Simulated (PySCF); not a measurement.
# C5H5F3NP, a complex of two parts: interaction energy and NMR shifts, part 2 of 4

PySCF 2.14.0. Atoms count from 0, parts from 1.

## 5. NMR shieldings: PBE0/pcSseg-1, 2.39 Å

The job: settings as JSON, then the geometry in Å.

```
{"job": {"kind": "nmr", "xc": "PBE0", "basis": "pcSseg-1", "pop": false}, "charge": 0, "multiplicity": 1, "parts": [{"atoms": "0-3", "charge": 0, "multiplicity": 1}, {"atoms": "4-14", "charge": 0, "multiplicity": 1}]}
F      0.743649    -1.465549     0.071657
P      0.162189    -0.351628     1.150015
F      1.331159     0.716942     0.818260
F     -0.949676     0.204879     0.117573
C     -1.688729     3.511301     3.998960
C     -1.054558     3.780278     2.794619
C     -0.552720     2.726178     2.050127
N     -0.656925     1.465033     2.461793
C     -1.263420     1.194894     3.614796
C     -1.794620     2.191354     4.414539
H     -2.093887     4.314395     4.603894
H     -0.950964     4.796603     2.434811
H     -0.053948     2.884874     1.100409
H     -1.319223     0.147984     3.897610
H     -2.284765     1.936212     5.345931
```

Level: GIAO PBE0/pcSseg-1 NMR shielding, non-relativistic, gas phase.

The program printed:

```text
coarse grid: 14480 points
cycle   1  E = -888.2881825378  dE =  1.500e+00  |g| = 8.669e-01  |ddm| = 3.785e+00
cycle   2  E = -888.1375897732  dE =  1.506e-01  |g| = 1.339e+00  |ddm| = 1.347e+00
cycle   3  E = -888.4132562369  dE = -2.757e-01  |g| = 8.623e-02  |ddm| = 8.068e-01
cycle   4  E = -888.4138295873  dE = -5.734e-04  |g| = 7.265e-02  |ddm| = 1.402e-01
cycle   5  E = -888.4149621599  dE = -1.133e-03  |g| = 1.412e-02  |ddm| = 5.940e-02
cycle   6  E = -888.4150015326  dE = -3.937e-05  |g| = 5.239e-03  |ddm| = 1.463e-02
cycle   7  E = -888.4150077331  dE = -6.200e-06  |g| = 1.343e-03  |ddm| = 5.244e-03
final grid: 140632 points
cycle   8  E = -888.4890110399  dE = -3.765e-05  |g| = 6.099e-03  |ddm| = 3.054e-02
cycle   9  E = -888.4890081262  dE =  2.914e-06  |g| = 7.254e-03  |ddm| = 1.178e-02
cycle  10  E = -888.4890204124  dE = -1.229e-05  |g| = 1.079e-03  |ddm| = 6.289e-03
cycle  11  E = -888.4890206425  dE = -2.301e-07  |g| = 3.020e-04  |ddm| = 9.595e-04
cycle  12  E = -888.4890206589  dE = -1.632e-08  |g| = 1.134e-04  |ddm| = 2.863e-04
cycle  13  E = -888.4890206618  dE = -2.981e-09  |g| = 4.110e-05  |ddm| = 1.321e-04
cycle  14  E = -888.4890206622  dE = -4.020e-10  |g| = 1.076e-05  |ddm| = 3.949e-05
converged SCF energy = -888.4890206622

GIAO shielding tensors (ppm)
atom      isotropic    diamagn.    paramagn.     s11        s22        s33       span
  0 F      191.385     478.265    -286.879     42.086    191.908    340.162    298.076
  1 P      202.039     959.464    -757.425     73.656    157.363    375.098    301.443
  2 F      233.806     477.048    -243.242    143.728    204.277    353.413    209.685
  3 F      224.996     478.448    -253.453    134.707    196.093    344.188    209.481
  4 C       41.603     250.864    -209.261    -74.968     17.867    181.910    256.878
  5 C       55.936     257.204    -201.268    -55.688     45.722    177.774    233.462
  6 C       33.019     250.676    -217.657    -76.804     18.671    157.188    233.992
  7 N      -81.235     331.798    -413.033   -349.917   -160.460    266.672    616.589
  8 C       35.292     249.002    -213.711    -75.223     23.998    157.099    232.322
  9 C       56.274     257.841    -201.566    -55.569     46.508    177.883    233.452
 10 H       23.477      24.404      -0.927     20.354     23.493     26.582      6.228
 11 H       23.968      28.633      -4.665     20.773     23.962     27.169      6.396
 12 H       22.403      33.870     -11.467     17.786     20.708     28.716     10.930
 13 H       22.824      31.738      -8.914     19.077     21.967     27.427      8.351
 14 H       23.997      26.246      -2.249     20.909     24.064     27.017      6.108
```

It took 57 s on 1 thread of Arm Neoverse N1, shared host; peak memory 1 GiB.

In short: σ C6 33.0, C8 35.3, C4 41.6, C5 55.9, H12 22.40, H13 22.82 ppm.

## 6. Interaction energy: 2.50 Å

The job: settings as JSON, then the geometry in Å.

```
{"job": {"kind": "inter", "xc": "B3LYP", "basis": "def2-SVP", "disp": "d4"}, "charge": 0, "multiplicity": 1, "parts": [{"atoms": "0-3", "charge": 0, "multiplicity": 1}, {"atoms": "4-14", "charge": 0, "multiplicity": 1}]}
F      0.743649    -1.465549     0.071657
P      0.162189    -0.351628     1.150015
F      1.331159     0.716942     0.818260
F     -0.949676     0.204879     0.117573
C     -1.727735     3.597809     4.061426
C     -1.093563     3.866786     2.857084
C     -0.591726     2.812686     2.112593
N     -0.695930     1.551541     2.524259
C     -1.302425     1.281401     3.677262
C     -1.833626     2.277861     4.477005
H     -2.132893     4.400903     4.666360
H     -0.989969     4.883110     2.497276
H     -0.092954     2.971382     1.162875
H     -1.358229     0.234492     3.960076
H     -2.323770     2.022720     5.408397
```

Method: B3LYP-D4/def2-SVP interaction energy, counterpoise and uncorrected, gas phase.

The program printed:

```text
part 1, own basis, geometry of the cluster: E = -640.6309112061 (as before)

part 2, own basis, geometry of the cluster: E = -248.1038828637 (as before)

part 1, own basis, relaxed alone: E = -640.6341992393 (as before)

part 2, own basis, relaxed alone: E = -248.1044363811 (as before)

cluster
final grid: 140632 points
cycle   1  E = -888.7474157553  dE = -2.678e-02  |g| = 6.262e-02  |ddm| = 1.026e+00
cycle   2  E = -888.7468409863  dE =  5.748e-04  |g| = 8.733e-02  |ddm| = 1.836e-01
cycle   3  E = -888.7484502751  dE = -1.609e-03  |g| = 1.869e-02  |ddm| = 8.800e-02
cycle   4  E = -888.7485210532  dE = -7.078e-05  |g| = 6.849e-03  |ddm| = 2.328e-02
cycle   5  E = -888.7485323244  dE = -1.127e-05  |g| = 2.556e-03  |ddm| = 8.759e-03
cycle   6  E = -888.7485339130  dE = -1.589e-06  |g| = 6.827e-04  |ddm| = 3.283e-03
cycle   7  E = -888.7485340334  dE = -1.204e-07  |g| = 1.768e-04  |ddm| = 8.829e-04
cycle   8  E = -888.7485340405  dE = -7.113e-09  |g| = 7.950e-05  |ddm| = 2.544e-04
cycle   9  E = -888.7485340421  dE = -1.571e-09  |g| = 1.360e-05  |ddm| = 8.200e-05
cycle  10  E = -888.7485340421  dE = -2.319e-11  |g| = 8.788e-06  |ddm| = 1.873e-05
converged SCF energy = -888.7485340421

part 1 in the basis of the cluster
final grid: 140632 points
cycle   1  E = -640.6354268695  dE = -4.514e-03  |g| = 1.199e-02  |ddm| = 5.908e-01
cycle   2  E = -640.6354200962  dE =  6.773e-06  |g| = 1.582e-02  |ddm| = 2.747e-02
cycle   3  E = -640.6354597146  dE = -3.962e-05  |g| = 1.947e-03  |ddm| = 1.101e-02
cycle   4  E = -640.6354603385  dE = -6.240e-07  |g| = 7.134e-04  |ddm| = 2.221e-03
cycle   5  E = -640.6354604111  dE = -7.256e-08  |g| = 3.051e-04  |ddm| = 6.760e-04
cycle   6  E = -640.6354604273  dE = -1.626e-08  |g| = 1.096e-05  |ddm| = 2.440e-04
cycle   7  E = -640.6354604274  dE = -1.910e-11  |g| = 1.748e-06  |ddm| = 1.169e-05
converged SCF energy = -640.6354604274

part 2 in the basis of the cluster
final grid: 140632 points
cycle   1  E = -248.1066927970  dE = -2.810e-03  |g| = 1.292e-02  |ddm| = 2.769e-01
cycle   2  E = -248.1066628383  dE =  2.996e-05  |g| = 1.991e-02  |ddm| = 3.632e-02
cycle   3  E = -248.1067542921  dE = -9.145e-05  |g| = 3.660e-03  |ddm| = 2.183e-02
cycle   4  E = -248.1067572872  dE = -2.995e-06  |g| = 1.607e-03  |ddm| = 5.045e-03
cycle   5  E = -248.1067579893  dE = -7.021e-07  |g| = 3.778e-04  |ddm| = 2.042e-03
cycle   6  E = -248.1067580248  dE = -3.550e-08  |g| = 4.859e-05  |ddm| = 3.839e-04
cycle   7  E = -248.1067580255  dE = -7.585e-10  |g| = 8.054e-06  |ddm| = 9.283e-05
converged SCF energy = -248.1067580255

Interaction energy (kcal/mol)
  counterpoise       -7.818
  uncorrected       -12.476
  dispersion part    -3.855
  deformation         2.412
  binding            -5.406

Decomposition of the uncorrected value (kcal/mol)
  electrostatic     -20.716
  Pauli              29.599
  orbital           -17.505
  dispersion         -3.855

Charge of each part in the cluster: -0.091 0.091
```

Wall time 62 s (1 thread of Arm Neoverse N1, shared host); peak memory 0.64 GiB.

Counterpoise interaction energy: -7.82 kcal/mol.

## 7. Shielding tensors: PBE0/pcSseg-1, 2.50 Å

Same as in step 6 but for these lines:

```diff
@@ -1,2 +1,2 @@
-{"job": {"kind": "inter", "xc": "B3LYP", "basis": "def2-SVP", "disp": "d4"}, "charge": 0, "multiplicity": 1, "parts": [{"atoms": "0-3", "charge": 0, "multiplicity": 1}, {"atoms": "4-14", "charge": 0, "multiplicity": 1}]}
+{"job": {"kind": "nmr", "xc": "PBE0", "basis": "pcSseg-1", "pop": false}, "charge": 0, "multiplicity": 1, "parts": [{"atoms": "0-3", "charge": 0, "multiplicity": 1}, {"atoms": "4-14", "charge": 0, "multiplicity": 1}]}
 F      0.743649    -1.465549     0.071657
```

Level: GIAO PBE0/pcSseg-1 NMR shielding, non-relativistic, gas phase.

The program printed:

```text
coarse grid: 14480 points
cycle   1  E = -888.2872041542  dE =  1.474e+00  |g| = 8.680e-01  |ddm| = 3.760e+00
cycle   2  E = -888.1360134364  dE =  1.512e-01  |g| = 1.342e+00  |ddm| = 1.342e+00
cycle   3  E = -888.4140120187  dE = -2.780e-01  |g| = 7.733e-02  |ddm| = 7.908e-01
cycle   4  E = -888.4144647997  dE = -4.528e-04  |g| = 6.563e-02  |ddm| = 1.282e-01
cycle   5  E = -888.4153732300  dE = -9.084e-04  |g| = 1.486e-02  |ddm| = 5.539e-02
cycle   6  E = -888.4154174614  dE = -4.423e-05  |g| = 5.053e-03  |ddm| = 1.487e-02
cycle   7  E = -888.4154233869  dE = -5.925e-06  |g| = 1.352e-03  |ddm| = 5.227e-03
final grid: 140632 points
cycle   8  E = -888.4894479336  dE = -3.778e-05  |g| = 6.225e-03  |ddm| = 2.997e-02
cycle   9  E = -888.4894450556  dE =  2.878e-06  |g| = 7.355e-03  |ddm| = 1.202e-02
cycle  10  E = -888.4894577776  dE = -1.272e-05  |g| = 1.069e-03  |ddm| = 6.355e-03
cycle  11  E = -888.4894580062  dE = -2.285e-07  |g| = 2.882e-04  |ddm| = 9.402e-04
cycle  12  E = -888.4894580214  dE = -1.518e-08  |g| = 9.964e-05  |ddm| = 2.618e-04
cycle  13  E = -888.4894580236  dE = -2.221e-09  |g| = 4.118e-05  |ddm| = 1.211e-04
cycle  14  E = -888.4894580240  dE = -4.190e-10  |g| = 1.014e-05  |ddm| = 3.968e-05
converged SCF energy = -888.4894580240

GIAO shielding tensors (ppm)
atom      isotropic    diamagn.    paramagn.     s11        s22        s33       span
  0 F      192.665     478.003    -285.338     43.502    192.817    341.674    298.172
  1 P      192.363     959.936    -767.573     75.306    134.434    367.350    292.044
  2 F      227.157     477.115    -249.958    125.886    203.064    352.521    226.635
  3 F      219.960     478.475    -258.515    118.551    196.722    344.606    226.055
  4 C       42.236     250.717    -208.481    -74.338     19.099    181.946    256.284
  5 C       56.099     257.391    -201.291    -55.983     46.480    177.800    233.783
  6 C       32.590     250.490    -217.900    -78.026     20.124    155.672    233.698
  7 N      -83.401     330.438    -413.840   -359.563   -163.135    272.493    632.056
  8 C       34.501     249.003    -214.501    -76.821     25.009    155.316    232.136
  9 C       56.424     257.924    -201.499    -55.826     47.230    177.870    233.696
 10 H       23.508      24.255      -0.748     20.375     23.536     26.612      6.237
 11 H       24.001      28.570      -4.569     20.860     23.935     27.208      6.348
 12 H       22.454      34.044     -11.590     17.862     20.894     28.606     10.744
 13 H       22.823      31.787      -8.964     18.974     22.005     27.490      8.515
 14 H       24.039      26.164      -2.125     21.008     24.028     27.081      6.073
```

It took 54 s on 1 thread of Arm Neoverse N1, shared host; peak memory 1 GiB.

In short: σ C6 32.6, C8 34.5, C4 42.2, C5 56.1, H12 22.45, H13 22.82 ppm.

## 8. Counterpoise and decomposition: 2.16 Å

The job: settings as JSON, then the geometry in Å.

```
{"job": {"kind": "inter", "xc": "B3LYP", "basis": "def2-SVP", "disp": "d4"}, "charge": 0, "multiplicity": 1, "parts": [{"atoms": "0-3", "charge": 0, "multiplicity": 1}, {"atoms": "4-14", "charge": 0, "multiplicity": 1}]}
F      0.743649    -1.465549     0.071657
P      0.162189    -0.351628     1.150015
F      1.331159     0.716942     0.818260
F     -0.949676     0.204879     0.117573
C     -1.610719     3.338285     3.874029
C     -0.976547     3.607263     2.669687
C     -0.474710     2.553162     1.925196
N     -0.578914     1.292018     2.336862
C     -1.185409     1.021878     3.489865
C     -1.716609     2.018338     4.289608
H     -2.015877     4.141379     4.478963
H     -0.872953     4.623587     2.309879
H      0.024062     2.711858     0.975478
H     -1.241213    -0.025031     3.772679
H     -2.206754     1.763197     5.221000
```

Method: B3LYP-D4/def2-SVP interaction energy, counterpoise and uncorrected, gas phase.

The program printed:

```text
part 1, own basis, geometry of the cluster: E = -640.6309112061 (as before)

part 2, own basis, geometry of the cluster: E = -248.1038828637 (as before)

part 1, own basis, relaxed alone: E = -640.6341992393 (as before)

part 2, own basis, relaxed alone: E = -248.1044363811 (as before)

cluster
final grid: 140632 points
cycle   1  E = -888.7373987977  dE = -6.186e-02  |g| = 1.087e-01  |ddm| = 1.465e+00
cycle   2  E = -888.7355144989  dE =  1.884e-03  |g| = 1.516e-01  |ddm| = 3.391e-01
cycle   3  E = -888.7404112933  dE = -4.897e-03  |g| = 3.411e-02  |ddm| = 1.564e-01
cycle   4  E = -888.7406700749  dE = -2.588e-04  |g| = 1.052e-02  |ddm| = 4.389e-02
cycle   5  E = -888.7406959894  dE = -2.591e-05  |g| = 4.253e-03  |ddm| = 1.352e-02
cycle   6  E = -888.7407001711  dE = -4.182e-06  |g| = 1.073e-03  |ddm| = 5.348e-03
cycle   7  E = -888.7407004841  dE = -3.130e-07  |g| = 2.721e-04  |ddm| = 1.639e-03
cycle   8  E = -888.7407004992  dE = -1.507e-08  |g| = 1.313e-04  |ddm| = 3.960e-04
cycle   9  E = -888.7407005037  dE = -4.527e-09  |g| = 2.363e-05  |ddm| = 1.378e-04
cycle  10  E = -888.7407005038  dE = -8.367e-11  |g| = 1.293e-05  |ddm| = 3.303e-05
converged SCF energy = -888.7407005038

part 1 in the basis of the cluster
final grid: 140632 points
cycle   1  E = -640.6377558635  dE = -6.844e-03  |g| = 1.748e-02  |ddm| = 7.098e-01
cycle   2  E = -640.6377244537  dE =  3.141e-05  |g| = 2.417e-02  |ddm| = 3.290e-02
cycle   3  E = -640.6378178334  dE = -9.338e-05  |g| = 2.279e-03  |ddm| = 1.670e-02
cycle   4  E = -640.6378186985  dE = -8.651e-07  |g| = 8.822e-04  |ddm| = 2.850e-03
cycle   5  E = -640.6378188102  dE = -1.117e-07  |g| = 4.098e-04  |ddm| = 8.887e-04
cycle   6  E = -640.6378188390  dE = -2.874e-08  |g| = 2.037e-05  |ddm| = 3.250e-04
cycle   7  E = -640.6378188390  dE = -6.935e-11  |g| = 1.892e-06  |ddm| = 2.022e-05
converged SCF energy = -640.6378188390

part 2 in the basis of the cluster
final grid: 140632 points
cycle   1  E = -248.1071045052  dE = -3.222e-03  |g| = 1.391e-02  |ddm| = 3.241e-01
cycle   2  E = -248.1070650354  dE =  3.947e-05  |g| = 2.165e-02  |ddm| = 3.985e-02
cycle   3  E = -248.1071728905  dE = -1.079e-04  |g| = 3.852e-03  |ddm| = 2.305e-02
cycle   4  E = -248.1071761961  dE = -3.306e-06  |g| = 1.703e-03  |ddm| = 5.385e-03
cycle   5  E = -248.1071769847  dE = -7.886e-07  |g| = 4.061e-04  |ddm| = 2.163e-03
cycle   6  E = -248.1071770260  dE = -4.128e-08  |g| = 5.712e-05  |ddm| = 4.234e-04
cycle   7  E = -248.1071770270  dE = -1.015e-09  |g| = 8.853e-06  |ddm| = 1.012e-04
cycle   8  E = -248.1071770271  dE = -1.853e-11  |g| = 3.628e-06  |ddm| = 1.545e-05
converged SCF energy = -248.1071770271

Interaction energy (kcal/mol)
  counterpoise       -1.863
  uncorrected        -8.264
  dispersion part    -4.559
  deformation         2.412
  binding             0.548

Decomposition of the uncorrected value (kcal/mol)
  electrostatic     -54.889
  Pauli              92.075
  orbital           -40.891
  dispersion         -4.559

Charge of each part in the cluster: -0.162 0.162
```

It took 61 s on 1 thread of Arm Neoverse N1, shared host; peak memory 0.64 GiB.

Counterpoise interaction energy: -1.86 kcal/mol.

## 9. Nuclear shieldings: PBE0/pcSseg-1, 2.16 Å

Same as in step 8 but for these lines:

```diff
@@ -1,2 +1,2 @@
-{"job": {"kind": "inter", "xc": "B3LYP", "basis": "def2-SVP", "disp": "d4"}, "charge": 0, "multiplicity": 1, "parts": [{"atoms": "0-3", "charge": 0, "multiplicity": 1}, {"atoms": "4-14", "charge": 0, "multiplicity": 1}]}
+{"job": {"kind": "nmr", "xc": "PBE0", "basis": "pcSseg-1", "pop": false}, "charge": 0, "multiplicity": 1, "parts": [{"atoms": "0-3", "charge": 0, "multiplicity": 1}, {"atoms": "4-14", "charge": 0, "multiplicity": 1}]}
 F      0.743649    -1.465549     0.071657
```

Level: GIAO PBE0/pcSseg-1 NMR shielding, non-relativistic, gas phase.

The program printed:

```text
coarse grid: 14480 points
cycle   1  E = -888.2842585695  dE =  1.587e+00  |g| = 8.695e-01  |ddm| = 3.846e+00
cycle   2  E = -888.1299236938  dE =  1.543e-01  |g| = 1.348e+00  |ddm| = 1.409e+00
cycle   3  E = -888.4074480976  dE = -2.775e-01  |g| = 1.088e-01  |ddm| = 8.677e-01
cycle   4  E = -888.4087753981  dE = -1.327e-03  |g| = 7.980e-02  |ddm| = 1.623e-01
cycle   5  E = -888.4101545233  dE = -1.379e-03  |g| = 1.341e-02  |ddm| = 6.368e-02
cycle   6  E = -888.4101879335  dE = -3.341e-05  |g| = 5.740e-03  |ddm| = 1.439e-02
cycle   7  E = -888.4101949982  dE = -7.065e-06  |g| = 1.246e-03  |ddm| = 5.466e-03
final grid: 140632 points
cycle   8  E = -888.4839957558  dE = -3.756e-05  |g| = 6.023e-03  |ddm| = 3.416e-02
cycle   9  E = -888.4839923644  dE =  3.391e-06  |g| = 7.348e-03  |ddm| = 1.180e-02
cycle  10  E = -888.4840047080  dE = -1.234e-05  |g| = 1.187e-03  |ddm| = 6.457e-03
cycle  11  E = -888.4840049890  dE = -2.810e-07  |g| = 3.435e-04  |ddm| = 1.095e-03
cycle  12  E = -888.4840050111  dE = -2.207e-08  |g| = 1.328e-04  |ddm| = 3.531e-04
cycle  13  E = -888.4840050153  dE = -4.200e-09  |g| = 3.796e-05  |ddm| = 1.442e-04
cycle  14  E = -888.4840050156  dE = -3.215e-10  |g| = 1.163e-05  |ddm| = 3.773e-05
converged SCF energy = -888.4840050156

GIAO shielding tensors (ppm)
atom      isotropic    diamagn.    paramagn.     s11        s22        s33       span
  0 F      184.586     478.901    -294.315     32.986    184.210    336.563    303.577
  1 P      228.005     958.340    -730.335     67.850    220.702    395.462    327.612
  2 F      247.732     476.875    -229.143    181.789    207.657    353.751    171.962
  3 F      234.082     478.375    -244.293    170.183    192.005    340.058    169.875
  4 C       39.969     251.222    -211.253    -76.542     14.734    181.715    258.257
  5 C       55.610     256.944    -201.334    -54.770     43.886    177.713    232.483
  6 C       33.488     250.932    -217.445    -74.534     14.850    160.147    234.680
  7 N      -75.177     335.962    -411.139   -325.261   -153.154    252.885    578.146
  8 C       36.818     248.714    -211.896    -71.367     21.319    160.501    231.868
  9 C       55.991     257.809    -201.818    -54.798     44.859    177.912    232.710
 10 H       23.406      24.709      -1.303     20.319     23.384     26.515      6.196
 11 H       23.900      28.764      -4.864     20.596     24.026     27.079      6.483
 12 H       22.204      33.470     -11.266     17.505     20.160     28.948     11.443
 13 H       22.787      31.634      -8.847     19.266     21.818     27.278      8.012
 14 H       23.904      26.406      -2.502     20.687     24.151     26.874      6.187
```

It took 55 s on 1 thread of Arm Neoverse N1, shared host; peak memory 1 GiB.

In short: σ C6 33.5, C8 36.8, C4 40.0, C5 55.6, H12 22.20, H13 22.79 ppm.

## 10. Counterpoise and decomposition: 2.84 Å

The job: settings as JSON, then the geometry in Å.

```
{"job": {"kind": "inter", "xc": "B3LYP", "basis": "def2-SVP", "disp": "d4"}, "charge": 0, "multiplicity": 1, "parts": [{"atoms": "0-3", "charge": 0, "multiplicity": 1}, {"atoms": "4-14", "charge": 0, "multiplicity": 1}]}
F      0.743649    -1.465549     0.071657
P      0.162189    -0.351628     1.150015
F      1.331159     0.716942     0.818260
F     -0.949676     0.204879     0.117573
C     -1.844751     3.857332     4.248823
C     -1.210580     4.126309     3.044481
C     -0.708742     3.072209     2.299990
N     -0.812947     1.811064     2.711656
C     -1.419442     1.540924     3.864659
C     -1.950642     2.537384     4.664402
H     -2.249909     4.660426     4.853757
H     -1.106986     5.142633     2.684673
H     -0.209970     3.230905     1.350272
H     -1.475245     0.494015     4.147473
H     -2.440786     2.282243     5.595794
```

Level: B3LYP-D4/def2-SVP interaction energy, counterpoise and uncorrected, gas phase.

The program printed:

```text
part 1, own basis, geometry of the cluster: E = -640.6309112061 (as before)

part 2, own basis, geometry of the cluster: E = -248.1038828799 (as before)

part 1, own basis, relaxed alone: E = -640.6341992393 (as before)

part 2, own basis, relaxed alone: E = -248.1044363811 (as before)

cluster
final grid: 140632 points
cycle   1  E = -888.7473241518  dE = -1.318e-02  |g| = 3.859e-02  |ddm| = 7.585e-01
cycle   2  E = -888.7472234252  dE =  1.007e-04  |g| = 5.115e-02  |ddm| = 1.086e-01
cycle   3  E = -888.7477602226  dE = -5.368e-04  |g| = 9.525e-03  |ddm| = 4.835e-02
cycle   4  E = -888.7477761907  dE = -1.597e-05  |g| = 3.449e-03  |ddm| = 1.028e-02
cycle   5  E = -888.7477786834  dE = -2.493e-06  |g| = 1.585e-03  |ddm| = 4.787e-03
cycle   6  E = -888.7477793072  dE = -6.238e-07  |g| = 5.056e-04  |ddm| = 2.139e-03
cycle   7  E = -888.7477793745  dE = -6.733e-08  |g| = 1.209e-04  |ddm| = 6.089e-04
cycle   8  E = -888.7477793773  dE = -2.781e-09  |g| = 5.298e-05  |ddm| = 1.478e-04
cycle   9  E = -888.7477793780  dE = -6.551e-10  |g| = 1.014e-05  |ddm| = 5.957e-05
converged SCF energy = -888.7477793780

part 1 in the basis of the cluster
final grid: 140632 points
cycle   1  E = -640.6336591763  dE = -2.748e-03  |g| = 7.508e-03  |ddm| = 4.825e-01
cycle   2  E = -640.6336615422  dE = -2.366e-06  |g| = 9.217e-03  |ddm| = 2.416e-02
cycle   3  E = -640.6336747718  dE = -1.323e-05  |g| = 1.563e-03  |ddm| = 6.647e-03
cycle   4  E = -640.6336751718  dE = -4.000e-07  |g| = 5.083e-04  |ddm| = 1.620e-03
cycle   5  E = -640.6336752088  dE = -3.700e-08  |g| = 1.971e-04  |ddm| = 4.547e-04
cycle   6  E = -640.6336752157  dE = -6.903e-09  |g| = 5.688e-06  |ddm| = 1.589e-04
cycle   7  E = -640.6336752157  dE = -9.322e-12  |g| = 1.566e-06  |ddm| = 6.510e-06
converged SCF energy = -640.6336752157

part 2 in the basis of the cluster
final grid: 140632 points
cycle   1  E = -248.1063546131  dE = -2.472e-03  |g| = 1.184e-02  |ddm| = 2.482e-01
cycle   2  E = -248.1063341337  dE =  2.048e-05  |g| = 1.801e-02  |ddm| = 3.316e-02
cycle   3  E = -248.1064089069  dE = -7.477e-05  |g| = 3.412e-03  |ddm| = 2.020e-02
cycle   4  E = -248.1064114827  dE = -2.576e-06  |g| = 1.532e-03  |ddm| = 4.706e-03
cycle   5  E = -248.1064121232  dE = -6.405e-07  |g| = 3.412e-04  |ddm| = 1.919e-03
cycle   6  E = -248.1064121522  dE = -2.901e-08  |g| = 4.213e-05  |ddm| = 3.454e-04
cycle   7  E = -248.1064121527  dE = -5.685e-10  |g| = 7.085e-06  |ddm| = 8.155e-05
converged SCF energy = -248.1064121527

Interaction energy (kcal/mol)
  counterpoise       -7.975
  uncorrected       -11.296
  dispersion part    -3.148
  deformation         2.412
  binding            -5.563

Decomposition of the uncorrected value (kcal/mol)
  electrostatic      -8.673
  Pauli               9.081
  orbital            -8.557
  dispersion         -3.148

Charge of each part in the cluster: -0.048 0.048
```

Run time: 58 s. Hardware: 1 thread of Arm Neoverse N1, shared host; peak memory 0.64 GiB.

Counterpoise interaction energy: -7.97 kcal/mol.

(Continued in part 3 of 4.)
